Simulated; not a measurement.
Species: silicon atom, Si (charge 0, triplet).

Quantity: electron affinity (to the quartet state of charge -1; a negative value means that the extra electron is unbound and the number depends on the basis; each state is the SCF solution reached for its spin), in eV. Valence correlation only, unless marked. UHF or UKS for open shells. Spin-orbit coupling is left out. Non-relativistic. Anions need diffuse functions: aug- sets have them; def2-D sets add few. CBS marks a two-point X^-3 extrapolation of the correlation energy; Hartree-Fock from the larger set.

Measured: 1.39 eV (pymatgen's periodic table); it holds spin-orbit and relativistic effects, which these rows lack, and core correlation, which the frozen-core levels lack.

```tsv
level	program	electron affinity (eV)	error against measurement
HF/aug-cc-pVDZ	unnamed code	0.87	-0.52
HF/aug-cc-pV(T+d)Z	unnamed code	0.85	-0.54
HF/aug-cc-pVQZ	unnamed code	0.85	-0.54
PBE0/def2-TZVPD	unnamed code	1.25	-0.14
wB97M-V/def2-TZVPD	unnamed code	1.04	-0.35
wB97X/def2-TZVPD	unnamed code	1.06	-0.33
MP2/aug-cc-pV(D+d)Z	unnamed code	1.31	-0.08
MP2/def2-SVPD	unnamed code	0.78	-0.61
MP2/aug-cc-pVTZ	unnamed code	1.39	0.00
MP2/CBS(def2-TZVPPD,def2-QZVPPD)	unnamed code	1.36	-0.03
SCS-MP2/aug-cc-pVDZ	unnamed code	1.15	-0.24
SCS-MP2/aug-cc-pVQZ	unnamed code	1.23	-0.16
CCSD/def2-SVPD	unnamed code	0.72	-0.67
CCSD/aug-cc-pV(T+d)Z	unnamed code	1.33	-0.06
CCSD/aug-cc-pVTZ	unnamed code	1.33	-0.06
CCSD/aug-cc-pV(Q+d)Z	unnamed code	1.34	-0.05
CCSD/CBS(def2-TZVPPD,def2-QZVPPD)	unnamed code	1.29	-0.10
CCSD(T)/aug-cc-pVTZ	unnamed code	1.39	0.00
CCSD(T)/def2-TZVPPD	unnamed code	1.19	-0.20
CCSD(T)/CBS(def2-TZVPPD,def2-QZVPPD)	unnamed code	1.36	-0.03
CCSD(T)/CBS(aug-cc-pV(T+d)Z,aug-cc-pV(Q+d)Z)	unnamed code	1.42	0.03
```

The program is a code for electronic structure.
